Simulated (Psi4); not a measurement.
# C3H5N (isocyanoethane): B3LYP/6-31G(d) (Cartesian functions)

What is the vertical singlet–triplet gap of C3H5N (isocyanoethane) at B3LYP/6-31G* (Cartesian functions)? 

Program for the calculation: Psi4 1.11.

1 further run of the same task is left out (set aside as unsound or not needed).

### 1 The system as given

The species is C3H5N (9 atoms), meant as a singlet with charge 0. As SMILES, `[C-]#[N+]CC`. The coordinates come from a PBE0-D4/def2-TZVP relaxation.

Bond lengths: C1–N2 1.165 Å, N2–C3 1.417 Å, C3–C4 1.518 Å, C3–H5 1.093 Å, C3–H6 1.093 Å, C4–H7 1.091 Å, C4–H8 1.091 Å, C4–H9 1.091 Å. Some angles: C1–N2–C3 178.6°, N2–C3–C4 111.8°, N2–C3–H5 108.0°, N2–C3–H6 108.0°, C4–C3–H5 110.8°, C4–C3–H6 110.8°, C3–C4–H7 110.8°, C3–C4–H8 110.8°, C3–C4–H9 109.7°, H5–C3–H6 107.3°.

### 2 Energy and forces at B3LYP/6-31G(d) (Cartesian functions)

input.dat

```
memory 2200 MB

molecule {
  0 1
  C      1.232650     0.046730    -2.266050
  N      0.858980     0.253530    -1.182610
  C      0.382160     0.480090     0.131970
  C     -0.724640    -0.489270     0.504440
  H      1.227830     0.386240     0.818170
  H      0.029280     1.513070     0.189220
  H     -0.368360    -1.519080     0.457970
  H     -1.572560    -0.386940    -0.173920
  H     -1.065320    -0.284360     1.520790
  units angstrom
  symmetry c1
}

set reference rks
set puream false
set e_convergence 1e-09
set d_convergence 1e-08
set scf_type pk
set dft_radial_points 99
set dft_spherical_points 590

E, wfn = gradient('b3lyp/6-31G*', return_wfn=True)
print_variables()
```

Started as:

```
psi4 input.dat output.dat -n 1
```

output.dat:

```text
[...]
  Running in c1 symmetry.
[...]
  Nuclear repulsion =  105.715644660212362
[...]
  Multiplicity = 1
[...]
  Nalpha       = 15
  Nbeta        = 15
[...]
    Number of basis functions: 70
[...]
   @RKS iter   1:  -171.80439028414310   -4.28928e-01   9.55558e-03 DIIS/ADIIS
[...]
   @RKS iter  11:  -172.03288483304294   -8.61178e-12   6.68641e-09 DIIS
[...]
    Orbital Energies [Eh]
    ---------------------
    Doubly Occupied:
       1A    -14.361362     2A    -10.257842     3A    -10.204210
       4A    -10.200455     5A     -0.952146     6A     -0.801047
       7A     -0.684161     8A     -0.548069     9A     -0.496798
      10A     -0.446279    11A     -0.405170    12A     -0.395622
      13A     -0.330096    14A     -0.327782    15A     -0.290273
[...]
  @RKS Final Energy:  -172.03288483304294
   => Energetics <=
    Nuclear Repulsion Energy =            105.7156446602123623
    One-Electron Energy =                -439.5514289958206291
    Two-Electron Energy =                 182.0223782557652612
    DFT Exchange-Correlation Energy =     -20.2194787531999403
    Empirical Dispersion Energy =           0.0000000000000000
    VV10 Nonlocal Energy =                  0.0000000000000000
    Total Energy =                       -172.0328848330429423
[...]
 Multipole Moments:
 ------------------------------------------------------------------------------------
     Multipole            Electronic (a.u.)      Nuclear  (a.u.)        Total (a.u.)
 ------------------------------------------------------------------------------------
 L = 1.  Multiply by 2.5417464519 to convert [e a0] to [Debye]
 Dipole X            :          2.8837996           -3.4250241           -0.5412245
 Dipole Y            :          0.7678423           -0.5891335            0.1787089
 Dipole Z            :         -4.1203691            5.4722932            1.3519241
 Magnitude           :                                                    1.4671604
[...]
  -Total Gradient:
     Atom            X                  Y                   Z
    ------   -----------------  -----------------  -----------------
       1       -0.009432213999     0.005152734540     0.027211927852
       2        0.006373223204    -0.003994918001    -0.019294951016
       3       -0.002172866681    -0.003663549661    -0.002427182567
       4        0.003403156635     0.002650157789    -0.001728776760
       5       -0.001360007537    -0.000167366257    -0.001931525245
       6        0.000691351252    -0.002093494194    -0.000854120670
       7       -0.000481569292     0.002286623137    -0.000003264995
       8        0.001955051604    -0.000005741032     0.001275648809
       9        0.001024524841    -0.000162830676    -0.002246040054
[...]
```

Wall time 11 s (1 thread of Intel Xeon 6975P-C (Granite Rapids), shared host); peak memory 1.2 GiB.

### 3 The triplet, same level

run.py

```python
import psi4

psi4.set_memory('2200 MB')
psi4.set_num_threads(1)
psi4.core.set_output_file('output.dat', False)

geom = psi4.geometry("""
0 3
C      1.232650     0.046730    -2.266050
N      0.858980     0.253530    -1.182610
C      0.382160     0.480090     0.131970
C     -0.724640    -0.489270     0.504440
H      1.227830     0.386240     0.818170
H      0.029280     1.513070     0.189220
H     -0.368360    -1.519080     0.457970
H     -1.572560    -0.386940    -0.173920
H     -1.065320    -0.284360     1.520790
units angstrom
symmetry c1
""")

options = {'basis': '6-31G*', 'reference': 'uks', 'puream': False, 'e_convergence': 1e-09, 'd_convergence': 1e-08, 'scf_type': 'pk', 'dft_radial_points': 99, 'dft_spherical_points': 590, 'maxiter': 100}
psi4.set_options(options)

e_tot, wfn = psi4.gradient('b3lyp', molecule=geom, return_wfn=True)
psi4.oeprop(wfn, 'WIBERG_LOWDIN_INDICES', 'MULLIKEN_CHARGES', 'LOWDIN_CHARGES')
print('gradient / Eh bohr^-1')
print(e_tot.np.round(6))
print(f'energy = {wfn.energy():.10f} Eh')
```

Started as:

```
python run.py
```

output.dat:

```text
[...]
  Running in c1 symmetry.
[...]
  Nuclear repulsion =  105.715644660212362
[...]
  Multiplicity = 3
[...]
  Nalpha       = 16
  Nbeta        = 14
[...]
    Number of basis functions: 70
[...]
   @UKS iter   1:  -171.51396987312674   -1.38507e-01   1.10533e-02 DIIS/ADIIS
[...]
   @UKS iter  18:  -171.81026186445672   -4.83169e-12   8.99181e-09 DIIS
[...]
   @S^2 Observed:                2.012799240E+00
[...]
    Orbital Energies [Eh]
    ---------------------
    Alpha Occupied:
       1A    -14.342452     2A    -10.251436     3A    -10.240873
       4A    -10.177257     5A     -0.940759     6A     -0.786013
       7A     -0.667266     8A     -0.534303     9A     -0.477727
      10A     -0.436952    11A     -0.415442    12A     -0.383200
      13A     -0.379981    14A     -0.342424    15A     -0.327146
      16A     -0.072166
    Alpha Virtual:
      17A      0.011547    18A      0.101869    19A      0.145981
      20A      0.150850    21A      0.166886    22A      0.195363
      23A      0.203141    24A      0.237955    25A      0.325480
[...]
  @UKS Final Energy:  -171.81026186445672
   => Energetics <=
    Nuclear Repulsion Energy =            105.7156446602123623
    One-Electron Energy =                -439.6133121930837433
    Two-Electron Energy =                 182.3271379576514164
    DFT Exchange-Correlation Energy =     -20.2397322892367839
    Empirical Dispersion Energy =           0.0000000000000000
    VV10 Nonlocal Energy =                  0.0000000000000000
    Total Energy =                       -171.8102618644567201
[...]
 Multipole Moments:
 ------------------------------------------------------------------------------------
     Multipole            Electronic (a.u.)      Nuclear  (a.u.)        Total (a.u.)
 ------------------------------------------------------------------------------------
 L = 1.  Multiply by 2.5417464519 to convert [e a0] to [Debye]
 Dipole X            :          3.2610618           -3.4250241           -0.1639623
 Dipole Y            :          0.6603901           -0.5891335            0.0712566
 Dipole Z            :         -5.0321221            5.4722932            0.4401711
 Magnitude           :                                                    0.4750913
[...]
  -Total Gradient:
     Atom            X                  Y                   Z
    ------   -----------------  -----------------  -----------------
       1       -0.040464783835     0.023717077554     0.119683657459
       2        0.036501121005    -0.029403802504    -0.122308286118
       3       -0.005092539674     0.005252083647     0.019110185447
       4        0.005996749476     0.002279808951    -0.007334135561
       5       -0.002888400836    -0.000194285215    -0.004008951227
       6        0.001565293640    -0.004379431439    -0.001672255933
       7       -0.000839433279     0.002328055035     0.000028071014
       8        0.001949850743    -0.000295363167     0.001491831372
       9        0.003273001993     0.000697717963    -0.004988371407
[...]
  Mulliken Charges: (a.u.)
   Center  Symbol    Alpha    Beta     Spin     Total
       1     C     3.88815  2.15958  1.72858 -0.04773
       2     N     3.68516  3.47457  0.21059 -0.15973
       3     C     3.06982  3.07333 -0.00351 -0.14315
       4     C     3.22824  3.20008  0.02816 -0.42832
       5     H     0.42285  0.41217  0.01068  0.16498
       6     H     0.42285  0.41217  0.01068  0.16498
       7     H     0.42107  0.42168 -0.00061  0.15725
       8     H     0.42107  0.42168 -0.00061  0.15725
       9     H     0.44080  0.42475  0.01604  0.13445
   Total alpha = 16.00000, Total beta = 14.00000, Total charge =  0.00000
[...]
```

Standard output:

```text
gradient / Eh bohr^-1
[[-4.04650e-02  2.37170e-02  1.19684e-01]
 [ 3.65010e-02 -2.94040e-02 -1.22308e-01]
 [-5.09300e-03  5.25200e-03  1.91100e-02]
 [ 5.99700e-03  2.28000e-03 -7.33400e-03]
 [-2.88800e-03 -1.94000e-04 -4.00900e-03]
 [ 1.56500e-03 -4.37900e-03 -1.67200e-03]
 [-8.39000e-04  2.32800e-03  2.80000e-05]
 [ 1.95000e-03 -2.95000e-04  1.49200e-03]
 [ 3.27300e-03  6.98000e-04 -4.98800e-03]]
energy = -171.8102618645 Eh
```

Wall time 23 s (1 thread of Intel Xeon 6975P-C (Granite Rapids), shared host); peak memory 1.2 GiB.

### 4 Results

Level: B3LYP/6-31G* (Cartesian functions).

```
                                        quantity          value
                           singlet: total energy  -172.03288 Eh
                          singlet: dipole moment         3.73 D
                            singlet: HOMO energy       -7.90 eV
                            singlet: LUMO energy        1.09 eV
                          singlet: HOMO–LUMO gap        8.99 eV
               singlet: largest force on an atom     1.504 eV/Å
                           triplet: total energy  -171.81026 Eh
                          triplet: dipole moment         1.21 D
     triplet: HOMO energy (highest over α and β)       -1.96 eV
                                   triplet: ⟨S²⟩          2.013
               triplet: largest force on an atom     6.735 eV/Å
vertical energy of the triplet above the singlet       6.058 eV
```

At this shape the triplet lies 6.06 eV (140 kcal/mol) above the singlet. The largest force (singlet) is 1.50 eV/Å: the shape isn't a stationary point for this species at this level.
